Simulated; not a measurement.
**Band gap of rock-salt SrSe at several levels of theory**

No measured value is used here.

```json
[
 {"level (code)": "LDA+SOC", "value (eV)": "1.89 (indirect)"},
 {"level (code)": "PBE", "value (eV)": "2.19"},
 {"level (code)": "r²SCAN", "value (eV)": "(withheld)"},
 {"level (code)": "HSE06", "value (eV)": "3.05"},
 {"level (code)": "PBE0", "value (eV)": "3.72"},
 {"level (code)": "r²SCAN0", "value (eV)": "4.00"},
 {"level (code)": "Hartree–Fock", "value (eV)": "(withheld)"}
]
```

Task: Complete the blanks.

Result: 
- r²SCAN, value (eV): 2.63
- Hartree–Fock, value (eV): 8.88

Computed values are for a static lattice. Levels without +SOC have no spin–orbit coupling; where heavier elements are present it shifts gaps, mostly down, and can invert bands.  Values are at the measured cell. Cutoffs and k meshes differ between the levels. The program's density-functional and Hartree–Fock values are scalar-relativistic unless marked +SOC, with PAW data made under PBE.
